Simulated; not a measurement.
A made-up structure of C₂HClF, doublet:

```json
{"atom": "C1", "x (Å)": "0.7972", "y (Å)": "0.1302", "z (Å)": "0.5079"}
{"atom": "C2", "x (Å)": "-0.2648", "y (Å)": "-0.1398", "z (Å)": "-0.1912"}
{"atom": "F3", "x (Å)": "-0.6500", "y (Å)": "-1.6963", "z (Å)": "-0.7840"}
{"atom": "Cl4", "x (Å)": "-1.1832", "y (Å)": "0.7637", "z (Å)": "-0.5312"}
{"atom": "H5", "x (Å)": "1.3009", "y (Å)": "0.9422", "z (Å)": "0.9985"}
```

It is relaxed with PBE-D4/def2-SVP and then PBE0-D4/def2-TZVP. Atoms count as bonded within 1.22 times the sum of their covalent radii (H–H: 0.88 Å). The end point is not checked to be a true minimum.

(1) Does its bonding change? (A judgement: the text doesn't fix the answer.)

## Answers

(1) Computed: Yes. Formed: C2–F3; broken: none.

Where it ends: The first stage lowers the energy by 4.94 eV in 9 steps. It ends as C₂HClF ([CH][C]([F])[Cl]):
```csv
atom,x (Å),y (Å),z (Å)
C1,0.8355,0.0210,0.5054
C2,-0.2193,-0.2718,-0.1946
F3,-0.4974,-1.4851,-0.6435
Cl4,-1.4209,0.8733,-0.6481
H5,1.3021,0.8626,0.9807
```

Labels in which every atom is bracketed show which atoms are joined, not bond orders.

For scale, one of the runs: PBE0-D4/def2-TZVP relaxation, 136 basis functions, launched by `dft run in.yaml --threads 2 --pin off --events-out ev --progress --plain --max-ram 4352MiB`. Hardware: 2 CPU threads of an Arm Neoverse V2, shared host. Wall time about 25 s.
